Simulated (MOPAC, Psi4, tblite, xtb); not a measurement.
Dimer CH4 ··· C2H6 (SMILES C and CC), singlet at R = 3.96 Å between the centres of mass, closest contact 2.87 Å (lowest of the rigid-body minima from ten starts at GFN2-xTB). Geometry in Å and degrees:

```
C
H 1 1.0918
H 1 1.0918 2 107.56
H 1 1.0918 2 107.56 3 115.60
C 1 1.5263 2 111.32 4 122.20
H 5 1.0918 1 111.32 2 -179.99
H 5 1.0918 6 107.56 1 -122.20
H 5 1.0918 6 107.56 7 -115.60
H 2 2.8696 1 114.41 3 61.74
C 9 1.0891 2 99.89 1 136.89
H 10 1.0891 9 109.47 2 75.20
H 10 1.0891 11 109.47 9 -120.00
H 10 1.0891 11 109.47 12 -120.00
```

Methods: GFN2-xTB (tblite); SAPT0/jun-cc-pVDZ, frozen core (Psi4); PBE0/def2-TZVP, counterpoise-corrected (Psi4); PBE0-D3(BJ)/def2-TZVP, counterpoise-corrected (Psi4); PBE/def2-TZVP, counterpoise-corrected (Psi4); PBE-D3(BJ)/def2-TZVP, counterpoise-corrected (Psi4); HF/aug-cc-pVDZ, counterpoise-corrected (Psi4); MP2/aug-cc-pVDZ = DF-MP2/aug-cc-pVDZ, frozen core, counterpoise-corrected (Psi4); SCS-MP2/aug-cc-pVDZ = DF-SCS-MP2/aug-cc-pVDZ, frozen core, counterpoise-corrected run with Psi4; PM7, restricted, heats of formation (MOPAC); PM6, restricted, heats of formation (MOPAC); GFN1-xTB (xtb).

Problem. What interaction energy does each level give?

Solution. 
| method | E_int / kJ/mol |
|---|---|
| PBE-D3(BJ)/def2-TZVP | -4.00 |
| PBE0-D3(BJ)/def2-TZVP | -3.62 |
| PM7 | -3.00 |
| GFN2-xTB | -2.62 |
| MP2/aug-cc-pVDZ | -2.55 |
| GFN1-xTB | -2.10 |
| SCS-MP2/aug-cc-pVDZ | -1.59 |
| SAPT0/jun-cc-pVDZ | -1.47 |
| PBE/def2-TZVP | -0.84 |
| PM6 | -0.80 |
| PBE0/def2-TZVP | -0.57 |
| HF/aug-cc-pVDZ | 1.60 |
